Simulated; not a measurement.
Job for the program: U-B3LYP/cc-pVTZ on CN, 2S+1 = 2, a point of a bond scan (R = 4.649 Å).

Input:
```yaml
crystal:
  periodic: [false, false, false]
  atoms:
    - {symbol: C, position_ang: [-0.00000000, -0.00000000, -0.62580404]}
    - {symbol: N, position_ang: [0.00000000, 0.00000000, 4.02302596]}
basis:
  gaussian:
    orbitals: cc-pVTZ
hamiltonian:
  xc: {name: B3LYP}
magnetization: {spin_polarized: true, initial_magnetization: 1}
```

Q: Predict the final total energy.

A: -92.4604 hartree. Its determinant has ⟨S²⟩ = 2.76, a mixture of spin states.
